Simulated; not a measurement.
Cost against result

The pair of CH₂O (SMILES C=O, atoms 1–4) and OCS (SMILES O=C=S, atoms 5–7), both closed shells, in one local arrangement (a lower one may exist), relaxed at PBE0-D4/def2-TZVP:

```
7
angstrom
C 0.0762 -0.0546 -1.5965
O 0.9338 -0.2289 -0.7812
H -0.9653 0.1881 -1.3058
H 0.2795 -0.1261 -2.6833
O 1.1074 -0.1951 2.4482
C 0.0248 0.0442 2.1442
S -1.4563 0.3724 1.7744
```

Interaction energies are counterpoise-corrected; the time is that of the whole pair.

Computed with an electronic-structure code (basis: as named in each row); correlated methods freeze the cores. B3LYP uses VWN-RPA correlation. Extrapolation: Hartree–Fock as exp(−7.88 √X), correlation as X^−2.97.

Times are rough, for one single point on 4 threads of a shared host (Intel Xeon Platinum 8259CL).

The estimate by CCSD(T) at an estimated basis limit (MP2 extrapolated from triple and quadruple zeta, plus CCSD(T) − MP2 in triple zeta) is -0.082 eV.

| method | basis | time (s) | interaction energy (eV) | method less estimate |
| --- | --- | --- | --- | --- |
| HF | STO-3G | under 1 | -0.003 | 0.079 |
| PBE-D4 | STO-3G | under 1 | -0.055 | 0.027 |
| SPW92 | def2-SVP | under 1 | -0.118 | -0.036 |
| B3LYP-D4 | 6-31G | under 1 | -0.107 | -0.025 |
| PBE-D4 | def2-SVP | under 1 | -0.083 | -0.001 |
| PBE0-D4 | def2-SVP | under 1 | -0.084 | -0.002 |
| revPBE-D4 | def2-TZVPPD | 2 | -0.077 | 0.005 |
| PBE-D4 | def2-TZVPPD | 2 | -0.086 | -0.004 |
| CCSD(T) | def2-SVP | 2 | -0.027 | 0.055 |
| BLYP-D4 | def2-TZVPPD | 2 | -0.079 | 0.003 |
| wB97M-V | def2-SVP | 2 | -0.085 | -0.003 |
| PBE0-D4 | def2-TZVPPD | 2 | -0.082 | 0.000 |
| HSE06-D4 | def2-TZVPPD | 3 | -0.081 | 0.001 |
| B3LYP-D4 | def2-TZVPPD | 3 | -0.084 | -0.002 |
| r2SCAN-D4 | def2-TZVPPD | 3 | -0.081 | 0.001 |
| B2PLYP | def2-TZVPPD | 5 | -0.038 | 0.044 |
| B97M-V | def2-TZVPPD | 6 | -0.082 | 0.000 |
| wB97X-V | def2-TZVPPD | 6 | -0.085 | -0.003 |
| wB97M-V | def2-TZVPPD | 6 | -0.083 | -0.001 |
| MP2 | def2-QZVPPD | 14 | -0.083 | -0.001 |
| CCSD(T) | def2-TZVPPD | 67 | -0.069 | 0.013 |

The T1 diagnostic stays at or below 0.020.
